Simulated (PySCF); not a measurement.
An unknown gives this computed stick spectrum. The calculation used TDDFT CAM-B3LYP/def2-SVPD, vertical, gas phase, core orbitals frozen in the response (PySCF 2.14.0, density-fitted response routines). Geometries: GFN2-xTB, one conformer each.

```tsv
state	E (eV)	λ (nm)	f
S1	7.73	160.3	0.0078
S2	7.79	159.1	0.012
S3	8.48	146.2	0.021
S4	8.52	145.5	0.0087
S5	8.59	144.3	0.053
S6	8.61	144.0	0.037
S7	8.72	142.2	0.035
S8	8.80	140.9	0.026
```

Triplets computed (Tamm–Dancoff): 7.59, 7.63, 8.21 eV.

Orbital energies (eV): HOMO-3 -11.47, HOMO-2 -10.16, HOMO-1 -9.41, HOMO -9.37, LUMO 1.37, LUMO+1 1.86, LUMO+2 2.06.

Question: Which structure fits?
A. `Cn1cncc1`
B. `CCOCOC`
C. `COCCCO`

Answer: B. Its S1, at 7.73 eV, is the highest among the candidates; the nearest of the others has S1 at 6.95 eV. S1 is HOMO→LUMO (45%), HOMO-1→LUMO (31%), HOMO-1→LUMO+1 (13%). Löwdin shares by element: HOMO oxygen 68%, carbon 10% or more, hydrogen 5% or more (atoms not listed hold the other 17%); LUMO carbon 48% (atoms not listed hold the other 52%). At the same level the other candidates give, for their lowest levels:
- `COCCCO`: 6.95 eV (f 0.008); 7.19 eV (f 0.030); 8.01 eV (f 0.002); 8.13 eV (f 0.023); 8.16 eV (f 0.012); T1 6.64 eV; HOMO -8.92, LUMO 1.34 eV
- `Cn1ccnc1`: 6.34 eV (f 0.007); 6.55 eV (f 0.156); 6.69 eV (f 0.002); 7.06 eV (f 0.001); 7.20 eV (f 0.021); T1 4.57 eV; HOMO -7.91, LUMO 1.12 eV

Conformer computed: `[CH3:1][CH2:2][O:3][CH2:4][O:5][CH3:6]`: C1–C2–O3–C4 -179°, C2–O3–C4–O5 68°, O3–C4–O5–C6 67°.

Cost: 3 timed runs behind this (TDDFT CAM-B3LYP/def2-SVPD; inputs of 12 to 16 atoms) took 30 to 38 s of wall time each, on one thread of Intel Xeon Platinum 8488C (where recorded). Some hosts were shared with other jobs, which can slow a run.
